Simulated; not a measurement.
# C2H8Si (dimethylsilane): HF/3-21G

What is the energy change on altering one bond length of C2H8Si (dimethylsilane) at HF/3-21G? 

The calculation is run with an electronic-structure code.

50 further runs of the same task are left out: 50 set aside as unsound or not needed.

**1. The structure to begin with**

C2H8Si has 11 atoms, charge 0, and is taken as a singlet. As SMILES, `C[SiH2]C`. The coordinates come from a PBE0-D4/def2-TZVP relaxation.

Bond lengths: C1–Si2 1.872 Å, Si2–C3 1.872 Å, C1–H4 1.092 Å, C1–H5 1.093 Å, C1–H6 1.093 Å, Si2–H7 1.491 Å, Si2–H8 1.491 Å, C3–H9 1.093 Å, C3–H10 1.092 Å, C3–H11 1.093 Å. Some angles: C1–Si2–C3 111.5°, C1–Si2–H7 109.5°, C1–Si2–H8 109.5°, C3–Si2–H7 109.5°, C3–Si2–H8 109.5°, Si2–C1–H4 111.0°, Si2–C1–H5 110.9°, Si2–C1–H6 110.9°, Si2–C3–H9 110.9°, Si2–C3–H10 111.0°.

**2. The energy at HF/3-21G**

in.yaml

```yaml
crystal:
  periodic: [false, false, false]
  atoms:
    - {symbol: C, position_ang: [-1.050200, 0.967200, -0.661200]}
    - {symbol: Si, position_ang: [-0.309200, -0.653200, -0.087600]}
    - {symbol: C, position_ang: [1.346600, -0.392300, 0.745700]}
    - {symbol: H, position_ang: [-2.015800, 0.806900, -1.146100]}
    - {symbol: H, position_ang: [-0.391700, 1.464600, -1.377800]}
    - {symbol: H, position_ang: [-1.204900, 1.644900, 0.182100]}
    - {symbol: H, position_ang: [-0.139900, -1.564200, -1.256100]}
    - {symbol: H, position_ang: [-1.245100, -1.319300, 0.863300]}
    - {symbol: H, position_ang: [2.058200, 0.075200, 0.060400]}
    - {symbol: H, position_ang: [1.772600, -1.342000, 1.077400]}
    - {symbol: H, position_ang: [1.244800, 0.255200, 1.620300]}
basis:
  gaussian:
    orbitals: 3-21G.json
accuracy: high
hamiltonian:
  xc: hf
output: {orbitals: {seedname: orbitals}}
```

The basis set 3-21G is read from a file made from the Basis Set Exchange's data (not shown).

Started as:

```console
$ dft run in.yaml --threads 1 --pin off --max-ram 3480MiB --events-out events.jsonl --progress --plain --runs-dir runs
```

The log of the run:

```text
Warning: RAYON_NUM_THREADS=1 ignored (pool sized by the plan → 1); use --threads N
Functional definition: HF
  name "HF"
  exchange = exact_x
  correlation = 0
1136 factors; integrals over basis functions are off by at most 6.9e-9 eV
mean field evaluation 1: about -9994.9300 eV, gradient 2.2e1 eV
mean field evaluation 2: about -9995.1585 eV, gradient 2.3e1 eV
mean field evaluation 4: about -9996.4753 eV, gradient 1.7e0 eV
mean field evaluation 8: about -9996.4836 eV, gradient 4.5e-5 eV
mean field -9996.48362983 eV, -367.3639975364 hartree, gradient 7.6e-9 eV, S^2 0.000000; 0 other end points of the search recorded, 0 dependent functions left out
reference -9996.48362983 eV, -367.3639975364 hartree; 17, 17 occupied and 30, 30 virtual orbitals, 1136 factors
Total energy: -9996.48362983 eV, -367.3639975364 hartree
```

It took 0.53 s on 1 thread of Arm Neoverse V2, shared host; peak memory 0.099 GiB.

**3. The distorted shape at the same level**

run.yaml

```yaml
crystal:
  periodic: [false, false, false]
  atoms:
    - {symbol: C, position_ang: [-0.926435, 0.425019, -1.335867]}
    - {symbol: Si, position_ang: [-0.185435, -1.195381, -0.762267]}
    - {symbol: C, position_ang: [1.470365, -0.934481, 0.071033]}
    - {symbol: H, position_ang: [-1.892035, 0.264719, -1.820767]}
    - {symbol: H, position_ang: [-0.267935, 0.922419, -2.052467]}
    - {symbol: H, position_ang: [-1.204900, 1.644900, 0.182100]}
    - {symbol: H, position_ang: [-0.016135, -2.106381, -1.930767]}
    - {symbol: H, position_ang: [-1.121335, -1.861481, 0.188633]}
    - {symbol: H, position_ang: [2.181965, -0.466981, -0.614267]}
    - {symbol: H, position_ang: [1.896365, -1.884181, 0.402733]}
    - {symbol: H, position_ang: [1.368565, -0.286981, 0.945633]}
basis:
  gaussian: {orbitals: 3-21G.json}
output: {orbitals: {seedname: orbitals}}
accuracy: high
hamiltonian: {xc: hf}
```

The basis set 3-21G is read from a file made from the Basis Set Exchange's data (not shown).

Started as:

```console
$ dft run run.yaml --threads 1 --pin off --max-ram 3480MiB --events-out events.jsonl --progress --plain --runs-dir runs
```

The log of the run:

```text
Warning: RAYON_NUM_THREADS=1 ignored (pool sized by the plan → 1); use --threads N
Functional definition: HF
  name "HF"
  exchange = exact_x
  correlation = 0
1139 factors; integrals over basis functions are off by at most 9.8e-9 eV
mean field evaluation 1: about -9990.7187 eV, gradient 2.2e1 eV
mean field evaluation 2: about -9990.9759 eV, gradient 2.2e1 eV
mean field evaluation 4: about -9992.5199 eV, gradient 2.3e0 eV
mean field evaluation 8: about -9992.5412 eV, gradient 1.7e-1 eV
mean field evaluation 16: about -9992.5414 eV, gradient 1.8e-8 eV
mean field -9992.54144885 eV, -367.2191250574 hartree, gradient 1.8e-8 eV, S^2 0.000000; 0 other end points of the search recorded, 0 dependent functions left out
reference -9992.54144885 eV, -367.2191250574 hartree; 17, 17 occupied and 30, 30 virtual orbitals, 1139 factors
Total energy: -9992.54144885 eV, -367.2191250574 hartree
```

Wall time 0.55 s (1 thread of Arm Neoverse V2, shared host); peak memory 0.097 GiB.

**4. Results**

Level: HF/3-21G.

```
                                                         quantity          value
                                        first shape: total energy  -367.36400 Eh
                                         first shape: HOMO energy      -11.93 eV
                                         first shape: LUMO energy        5.42 eV
                                       first shape: HOMO–LUMO gap       17.35 eV
                                    distorted shape: total energy  -367.21913 Eh
                                     distorted shape: HOMO energy      -10.07 eV
                                     distorted shape: LUMO energy        2.31 eV
                                   distorted shape: HOMO–LUMO gap       12.38 eV
energy change with the C1–H6 bond stretched from 1.093 to 1.967 Å       3.942 eV
```

**Reading.** With the C1–H6 bond stretched from 1.093 to 1.967 Å the energy rises by 3.94 eV (91 kcal/mol). The first shape isn't relaxed at this level, so the change isn't measured from a minimum. A restricted reference can't describe the breaking bond well at this length.
